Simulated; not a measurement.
The input, for the program:

```yaml
crystal:
  periodic: [false, false, false]
  atoms:
    - {symbol: Ta, position_ang: [0.000000, 0.000000, 0.000000]}
    - {symbol: H, position_ang: [0.000000, 0.000000, 1.751800]}
basis:
  gaussian: {orbitals: def2-SVP}
total_charge: 1
magnetization: {spin_polarized: false, initial_magnetization: 1}
hamiltonian: {xc: hf}
accuracy: high
output: {orbitals: {seedname: orbitals}}
```

```sh
$ dft run in.yaml --threads 1 --pin off --events-out ev --progress --plain --max-ram 2393MiB
```

Output:

```
695 factors; integrals over basis functions are off by at most 5.7e-9 eV
mean field evaluation 1: about -1537.6931 eV, gradient 1.4e1 eV
mean field evaluation 2: about -1537.6937 eV, gradient 1.4e1 eV
mean field evaluation 4: about -1538.7221 eV, gradient 1.8e0 eV
mean field evaluation 8: about -1538.8367 eV, gradient 3.7e-1 eV
mean field evaluation 16: about -1538.8461 eV, gradient 2.5e-2 eV
mean field evaluation 32: about -1538.8789 eV, gradient 5.4e-1 eV
mean field evaluation 64: about -1538.0965 eV, gradient 1.3e1 eV
mean field evaluation 96: about -1538.5886 eV, gradient 3.2e0 eV
mean field evaluation 128: about -1538.6522 eV, gradient 8.1e-1 eV
mean field evaluation 160: about -1539.1237 eV, gradient 1.6e0 eV
mean field evaluation 192: about -1537.7419 eV, gradient 5.0e0 eV
mean field evaluation 224: about -1538.8461 eV, gradient 6.8e-5 eV
mean field -1539.17706839 eV, -56.5637139718 hartree, gradient 2.4e-8 eV, S^2 0.750000; 5 other end points of the search recorded, 0 dependent functions left out
reference -1539.17706839 eV, -56.5637139718 hartree; 7, 6 occupied and 30, 31 virtual orbitals, 695 factors
Total energy: -1539.17706839 eV, -56.5637139718 hartree
```

Ran on 1 thread of Arm Neoverse V2, shared host: 0.75 s wall, 0.07 GiB peak host memory.
